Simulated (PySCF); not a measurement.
Lewis adducts of B(CH3)3. All species are isolated molecules in the gas phase. One relaxed conformer stands for each flexible species; it need not be the lowest. Strings in code marks are SMILES.

Method: B3LYP-D3(BJ)/def2-TZVP // B3LYP-D3(BJ)/def2-SVP (PySCF). B3LYP has the VWN-RPA correlation part, as in Gaussian. Excitations are Tamm–Dancoff values on a coarser integration grid. The basis has no diffuse functions, so Rydberg states are missing or too high.

| species | S1 excitation (TDA) (eV) |
|---|---|
| adduct with NCH ([B(CH3)3(NCH)]) | 4.84 |
| free base NCH (`C#N`) | 7.80 |
| adduct with CH3OH ([B(CH3)3(CH3OH)]) | 6.50 |
| free base S(CH3)2 | ___ |

Problem. Fill in the missing entries.

Solution. 
- free base S(CH3)2, S1 excitation (TDA) (eV): 5.34
